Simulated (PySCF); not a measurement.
methanol (CH4O), SMILES CO. Atoms are numbered in the order given.

```xyz
6

C     -0.0202     0.6654     0.0000
O      0.1222    -0.7482     0.0000
H     -0.5443     1.0284     0.8912
H      0.9857     1.0830     0.0000
H     -0.5443     1.0284    -0.8912
H     -0.7535    -1.1467     0.0000
```

Geometry: B3LYP-D3(BJ)/def2-TZVP.

Computed with PBE/def2-TZVPD run with PySCF.

ESP charges are fitted to the potential on shells at 1.4 to 2.0 van der Waals radii. Atomic charges (e):

| atom | meta-Löwdin | ESP fit | IAO |
|---|---|---|---|
| C1 | -0.14 | 0.01 | [?] |
| O2 | -0.52 | -0.56 | [?] |
| H3 | 0.10 | 0.03 | [?] |
| H4 | 0.13 | 0.10 | [?] |
| H5 | 0.10 | 0.03 | [?] |
| H6 | 0.33 | 0.38 | [?] |

### Question
Fill in the missing entries. (Estimate from the structure and the level; the computed values follow.)

### Answer

- C1, IAO: -0.22
- O2, IAO: -0.56
- H3, IAO: 0.13
- H4, IAO: 0.16
- H5, IAO: 0.13
- H6, IAO: 0.36
